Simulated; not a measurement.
The input, for the program:

```yaml
crystal:
  periodic: [false, false, false]
  atoms:
    - {symbol: Al, position_ang: [0.000000, -0.002732, 1.946277]}
    - {symbol: C, position_ang: [0.000000, 0.186892, -0.016162]}
    - {symbol: P, position_ang: [0.000000, -0.110635, -1.620581]}
    - {symbol: H, position_ang: [0.000000, 1.245911, -2.107227]}
basis:
  gaussian: {orbitals: cc-pVDZ}
magnetization: {spin_polarized: false, initial_magnetization: 3}
correlation: {method: sc_nevpt2, electrons: valence, active_space: {window: {electrons: 5, orbitals: 5}, states: [{multiplicity: 4, weights: [1, 1]}], root: 5}}
```

```sh
$ dft run in.yaml --threads 1 --pin off --events-out ev --progress --plain --max-ram 2393MiB
```

What does the program do with this input?

Refused. The input was made wrong on purpose (root beyond the states), so the run isn't a sound calculation of what was asked.
```
Error: the active space averages no state 5, counted from zero
```

Cost: the run behind this (4 atoms in its input) lasted 0.03 s of wall time on one thread of AMD EPYC 9R45. The host was shared, so the time is rough. The program was a development build.
